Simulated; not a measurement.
Dielectric constant ε0 (ions relaxed) of five oxides and a carbonate (MgCO3), at two levels: LDA (plane waves, PAW), and PBEsol (plane waves, PAW).

```json
[
 {"solid": "stishovite (SiO2)", "LDA": "10.4", "PBEsol": "10.9", "shift (%)": "+4.8"},
 {"solid": "MgCO3 (R-3c, No. 167)", "LDA": "6.59", "PBEsol": "6.91", "shift (%)": "+4.9"},
 {"solid": "rock-salt MgO", "LDA": "9.77", "PBEsol": "10.4", "shift (%)": "+6.4"},
 {"solid": "antiferromagnetic (type II) rock-salt NiO", "LDA": "47.4", "PBEsol": "31.9", "shift (%)": "-33"},
 {"solid": "anatase TiO2 (metastable phase)", "LDA": "44.8", "PBEsol": "51.0", "shift (%)": "+13.8"},
 {"solid": "SiO2 (P4₁2₁2, No. 92)", "LDA": "4.13", "PBEsol": "4.07", "shift (%)": "-1.5"}
]
```

The shifts run from -33 % to +13.8 %, with a median of +4.8 %.

Over all 6 rows PBEsol is the larger in 4.

Database compounds that came out metallic weren't drawn.

The program's runs of these crystals have no spin polarisation, but for antiferromagnetic (type II) rock-salt NiO.

Density-functional runs with spin start from opposed moments for antiferromagnetic (type II) rock-salt NiO.

Each level is taken at its own relaxed cell. The program's density-functional and Hartree–Fock values are scalar-relativistic unless marked +SOC, with PAW data made under PBE.

The program is an electronic-structure code.
